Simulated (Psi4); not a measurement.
# O2F (SMILES [O]OF) at UPBE0/def2-TZVPPD, part 2 of 2

Psi4 1.11.

**3. The singlet cation: a single-point energy at PBE0/def2-TZVPPD**

job.in

```
memory 2200 MB

molecule geom {
  1 1
  O      0.933400    -0.295440     0.482240
  O      0.133270     0.497870     0.127930
  F     -1.066650    -0.202430    -0.610160
  units angstrom
  symmetry c1
}

set {
  basis def2-TZVPPD
  reference rks
  puream true
  e_convergence 1e-09
  d_convergence 1e-08
  scf_type pk
  dft_radial_points 99
  dft_spherical_points 590
}

energy_value, wavefunction = energy('pbe0', return_wfn=True)
oeprop(wavefunction, 'WIBERG_LOWDIN_INDICES', 'MAYER_INDICES', 'DIPOLE', title='PBE0')
print_variables()
```

Launch:

```sh
$ psi4 -n 1 job.in job.out
```

job.out:

```text
Psi4 1.11 release

   => Loading Basis Set <=

    Name: DEF2-TZVPPD
    Role: ORBITAL
    Keyword: BASIS

         ---------------------------------------------------------
                                   SCF
                              RKS Reference
                        1 Threads,   2098 MiB Core
         ---------------------------------------------------------

  ==> Geometry <==

    Molecular point group: c1
    Full point group: Cs

    Geometry (in Angstrom), charge = 1, multiplicity = 1:

       Center              X                  Y                   Z               Mass
    ------------   -----------------  -----------------  -----------------  -----------------
         O            1.122602466530    -0.284813730383    -0.000000000000    15.994914619570
         O            0.250841043435     0.512128156019    -0.000000000000    15.994914619570
         F           -1.156313585333    -0.191377917329     0.000000000000    18.998403162730

  Running in c1 symmetry.

  Rotational constants: A =      2.73843  B =      0.36177  C =      0.31955 [cm^-1]
  Rotational constants: A =  82096.02276  B =  10845.44963  C =   9579.88137 [MHz]
  Nuclear repulsion =   69.596692195353654

  Charge       = 1
  Multiplicity = 1
  Electrons    = 24
  Nalpha       = 12
  Nbeta        = 12

  ==> Algorithm <==

  SCF Algorithm Type is PK.
  DIIS enabled.
  MOM disabled.
  Fractional occupation disabled.
  Guess Type is SAD.
  Energy threshold   = 1.00e-09
  Density threshold  = 1.00e-08
  Integral threshold = 1.00e-12

  ==> Primary Basis <==

  Basis Set: DEF2-TZVPPD
    Blend: DEF2-TZVPPD
    Number of shells: 42
    Number of basis functions: 120
    Number of Cartesian functions: 138
    Spherical Harmonics?: true
    Max angular momentum: 3

  ==> DFT Potential <==

   => LibXC <=

    Version 7.1.2

   => Composite Functional: PBE0 <=

    PBE0 Hyb-GGA Exchange-Correlation Functional

    Deriv               =              1
    GGA                 =           TRUE
    Meta                =          FALSE

    Exchange Hybrid     =           TRUE
    MP2 Hybrid          =          FALSE

   => Exchange Functionals <=

    0.7500   Perdew, Burke & Ernzerhof

   => Exact (HF) Exchange <=

    0.2500               HF

   => Correlation Functionals <=

    1.0000   Perdew, Burke & Ernzerhof

   => LibXC Density Thresholds  <==

    XC_HYB_GGA_XC_PBEH:  1.00E-15

   => Molecular Quadrature <=

    Radial Scheme          =       TREUTLER
    Pruning Scheme         =           NONE
    Nuclear Scheme         =       TREUTLER

    Blocking Scheme        =         OCTREE
    BS radius alpha        =              1
    Pruning alpha          =              1
    Radial Points          =             99
    Spherical Points       =            590
    Total Points           =         172592
    Total Blocks           =           1317
    Max Points             =            256
    Max Functions          =            118
    Weights Tolerance      =       1.00E-15

  ==> Integral Setup <==

  Using in-core PK algorithm.
   Calculation information:
      Number of atoms:                   3
      Number of AO shells:              42
      Number of primitives:             69
      Number of atomic orbitals:       138
      Number of basis functions:       120

      Integral cutoff                 1.00e-12
      Number of threads:                 1

  Performing in-core PK
  Using 52714860 doubles for integral storage.
  We computed 391090 shell quartets total.
  Whereas there are 408156 unique shell quartets.

  ==> DiskJK: Disk-Based J/K Matrices <==

    J tasked:                  Yes
    K tasked:                  Yes
    wK tasked:                  No
    Memory [MiB]:             1416
    Schwarz Cutoff:          1E-12

  Cached 25.1% of DFT collocation blocks in 0.125 [GiB].

  Minimum eigenvalue in the overlap matrix is 1.9747643443E-04.
  Reciprocal condition number of the overlap matrix is 2.9438156945E-05.
    Using symmetric orthogonalization.

  ==> Pre-Iterations <==

  SCF Guess: Superposition of Atomic Densities via on-the-fly atomic UHF (no occupation information).

   -------------------------
    Irrep   Nso     Nmo
   -------------------------
     A        120     120
   -------------------------
    Total     120     120
   -------------------------

  ==> Iterations <==

                        Total Energy        Delta E     RMS |[F,P]|

   @RKS iter SAD:  -249.50615866293654   -2.49506e+02   0.00000e+00
   @RKS iter   1:  -249.24510396767317    2.61055e-01   5.66629e-03 DIIS/ADIIS
   @RKS iter   2:  -245.08182827412770    4.16328e+00   2.31449e-02 DIIS/ADIIS
   @RKS iter   3:  -249.20754883187161   -4.12572e+00   6.98650e-03 DIIS/ADIIS
   @RKS iter   4:  -249.43645731038993   -2.28908e-01   1.68132e-03 DIIS/ADIIS
   @RKS iter   5:  -249.44700133296570   -1.05440e-02   7.57113e-04 DIIS/ADIIS
   @RKS iter   6:  -249.44902290545929   -2.02157e-03   3.86836e-04 DIIS/ADIIS
   @RKS iter   7:  -249.44992540755877   -9.02502e-04   9.23601e-05 DIIS
   @RKS iter   8:  -249.44997685826587   -5.14507e-05   1.56024e-05 DIIS
   @RKS iter   9:  -249.44997837353236   -1.51527e-06   8.38568e-06 DIIS
   @RKS iter  10:  -249.44997876629833   -3.92766e-07   5.12925e-06 DIIS
   @RKS iter  11:  -249.44997893617355   -1.69875e-07   6.96244e-07 DIIS
   @RKS iter  12:  -249.44997893921141   -3.03785e-09   1.44578e-07 DIIS
   @RKS iter  13:  -249.44997893932737   -1.15961e-10   1.14737e-08 DIIS
   @RKS iter  14:  -249.44997893932776   -3.97904e-13   4.62064e-09 DIIS
  Energy and wave function converged.

  ==> Post-Iterations <==

   Electrons on quadrature grid:
      Ntotal   =   23.9999997124 ; deviation = -2.876e-07

    Orbital Energies [Eh]
    ---------------------

    Doubly Occupied:

       1A    -25.173198     2A    -19.929557     3A    -19.838318
       4A     -1.818871     5A     -1.553315     6A     -1.260581
       7A     -1.021786     8A     -1.000982     9A     -0.998859
      10A     -0.775047    11A     -0.773586    12A     -0.765314

    Virtual:

      13A     -0.597532    14A     -0.513763    15A     -0.181647
      16A     -0.164550    17A     -0.117629    18A     -0.113530
      19A     -0.091423    20A     -0.054496    21A     -0.042200
      22A     -0.039358    23A     -0.031256    24A     -0.028317
      25A      0.032909    26A      0.067267    27A      0.100112
      28A      0.110352    29A      0.141283    30A      0.180338
      31A      0.199573    32A      0.221168    33A      0.237570
      34A      0.246709    35A      0.247957    36A      0.262675
      37A      0.272228    38A      0.295500    39A      0.326996
      40A      0.384403    41A      0.393475    42A      0.395598
      43A      0.424833    44A      0.425857    45A      0.528126
      46A      0.585602    47A      0.628601    48A      0.640382
      49A      0.674319    50A      0.720618    51A      0.777504
      52A      0.856632    53A      0.948862    54A      1.031448
      55A      1.087998    56A      1.114609    57A      1.137474
      58A      1.310901    59A      1.411194    60A      1.465137
      61A      1.618135    62A      1.711976    63A      1.758635
      64A      1.953190    65A      1.953578    66A      1.995144
      67A      2.002508    68A      2.119625    69A      2.141554
      70A      2.189472    71A      2.387441    72A      2.567149
      73A      2.645422    74A      2.737825    75A      2.861331
      76A      2.888379    77A      3.070191    78A      3.184828
      79A      3.518243    80A      3.856863    81A      3.892251
      82A      4.148946    83A      4.274050    84A      4.288514
      85A      4.356344    86A      4.499638    87A      4.562725
      88A      4.661020    89A      4.755151    90A      5.001887
      91A      5.316500    92A      5.381391    93A      5.767117
      94A      5.841376    95A      5.871498    96A      5.907151
      97A      5.942465    98A      6.022641    99A      6.057467
     100A      6.081093   101A      6.244525   102A      6.530096
     103A      6.533981   104A      6.548741   105A      6.551042
     106A      6.706769   107A      6.721972   108A      6.838771
     109A      6.876304   110A      7.155752   111A      7.284787
     112A      8.109823   113A      8.117109   114A      8.211414
     115A      8.215849   116A      8.371006   117A      8.839015
     118A     43.071449   119A     43.632197   120A     56.872021

    Final Occupation by Irrep:
              A
    DOCC [    12 ]
    NA   [    12 ]
    NB   [    12 ]

  @RKS Final Energy:  -249.44997893932776

   => Energetics <=

    Nuclear Repulsion Energy =             69.5966921953536541
    One-Electron Energy =                -473.8478824683447783
    Two-Electron Energy =                 175.0208306024019294
    DFT Exchange-Correlation Energy =     -20.2196192687385548
    Empirical Dispersion Energy =           0.0000000000000000
    VV10 Nonlocal Energy =                  0.0000000000000000
    Total Energy =                       -249.4499789393277638

Computation Completed

Properties will be evaluated at   0.000000,   0.000000,   0.000000 [a0]

Properties computed using the SCF density matrix

 Multipole Moments:

 ------------------------------------------------------------------------------------
     Multipole            Electronic (a.u.)      Nuclear  (a.u.)        Total (a.u.)
 ------------------------------------------------------------------------------------

 L = 1.  Multiply by 2.5417464519 to convert [e a0] to [Debye]
 Dipole X            :         -0.2285992            1.0974127            0.8688135
 Dipole Y            :          0.0063360            0.1816294            0.1879654
 Dipole Z            :          0.0000000           -0.0000000            0.0000000
 Magnitude           :                                                    0.8889139

 ------------------------------------------------------------------------------------

	total time  =         10 seconds =       0.17 minutes

Properties will be evaluated at   0.000000,   0.000000,   0.000000 [a0]

Properties computed using the PBE0 density matrix

 Multipole Moments:

 ------------------------------------------------------------------------------------
     Multipole            Electronic (a.u.)      Nuclear  (a.u.)        Total (a.u.)
 ------------------------------------------------------------------------------------

 L = 1.  Multiply by 2.5417464519 to convert [e a0] to [Debye]
 Dipole X            :         -0.2285992            1.0974127            0.8688135
 Dipole Y            :          0.0063360            0.1816294            0.1879654
 Dipole Z            :          0.0000000           -0.0000000            0.0000000
 Magnitude           :                                                    0.8889139

 ------------------------------------------------------------------------------------

  Mayer Bond Indices:

  Irrep: 1 Size: 3 x 3

                 1                   2                   3

    1     0.00000000000000     1.96003824175375     0.35015089601552
    2     1.96003824175375     0.00000000000000     0.84576566148670
    3     0.35015089601552     0.84576566148670     0.00000000000000

  Atomic Valences:

 #  #
 Irrep: 1
      1:    2.310189137769269
      2:    2.805803903240455
      3:    1.195916557502221

  Wiberg Bond Indices using Orthogonal Lowdin Orbitals:

  Irrep: 1 Size: 3 x 3

                 1                   2                   3

    1     0.00000000000000     3.21045191291649     0.68006295860716
    2     3.21045191291649     0.00000000000000     1.69417197619444
    3     0.68006295860716     1.69417197619444     0.00000000000000

  Atomic Valences:

 #  #
 Irrep: 1
      1:    3.890514871523648
      2:    4.904623889110926
      3:    2.374234934801604

  Variable Map:
  ----------------------------------------------------------------------------
  "CURRENT ENERGY"              =>    -249.449978939328
  "CURRENT REFERENCE ENERGY"    =>    -249.449978939328
  "DD SOLVATION ENERGY"         =>       0.000000000000
  "DFT FUNCTIONAL TOTAL ENERGY" =>    -249.449978939328
  "DFT TOTAL ENERGY"            =>    -249.449978939328
  "DFT VV10 ENERGY"             =>       0.000000000000
  "DFT XC ENERGY"               =>     -20.219619268739
  "GRID ELECTRONS ALPHA"        =>      11.999999856175
  "GRID ELECTRONS BETA"         =>      11.999999856175
  "GRID ELECTRONS TOTAL"        =>      23.999999712350
  "NUCLEAR REPULSION ENERGY"    =>      69.596692195354
  "ONE-ELECTRON ENERGY"         =>    -473.847882468345
  "PCM POLARIZATION ENERGY"     =>       0.000000000000
  "PE ENERGY"                   =>       0.000000000000
  "SCF ITERATION ENERGY"        =>    -249.449978939328
  "SCF ITERATIONS"              =>      14.000000000000
  "SCF TOTAL ENERGY"            =>    -249.449978939328
  "TWO-ELECTRON ENERGY"         =>     175.020830602402
  "XC GRID RADIAL POINTS"       =>      99.000000000000
  "XC GRID SPHERICAL POINTS"    =>     590.000000000000
  "XC GRID TOTAL POINTS"        =>  172592.000000000000

  Array Variable Map:
  ----------------------------------------------------------------------------
  "CURRENT DIPOLE"              =>       0.868813547734 ... 0.000000000000 1 by 3
  "PBE0 DIPOLE"                 =>       0.868813547734 ... 0.000000000000 1 by 3
  "SCF DIPOLE"                  =>       0.868813547734 ... 0.000000000000 1 by 3
  "SCF TOTAL ENERGIES"          =>    -249.506158662937 ... -249.449978939328 1 by 15

    Psi4 run time: 0:00:10.24
```

Wall time 11 s (1 thread of Intel Xeon 6975P-C (Granite Rapids), shared host); peak memory 0.73 GiB.

**4. What came out**

The summary covers parts 1 to 2.

Level: UPBE0/def2-TZVPPD.

| quantity | value |
| --- | --- |
| doublet O2F: total energy | -249.92897 Eh |
| doublet O2F: dipole moment | 1.63 D |
| doublet O2F: HOMO energy (highest over α and β) | -9.70 eV |
| doublet O2F: LUMO energy (lowest over α and β) | -4.13 eV |
| doublet O2F: ⟨S²⟩ | 0.790 |
| doublet O2F: largest force on an atom | 0.100 eV/Å |
| singlet cation: total energy | -249.44998 Eh |
| singlet cation: HOMO energy | -20.83 eV |
| singlet cation: LUMO energy | -16.26 eV |
| singlet cation: HOMO–LUMO gap | 4.57 eV |
| vertical ionisation energy (to the singlet cation) | 13.034 eV |

What this shows: The vertical ionisation energy comes to 13.03 eV (301 kcal/mol). Only the singlet of the ionised species was computed; a triplet could lie lower.
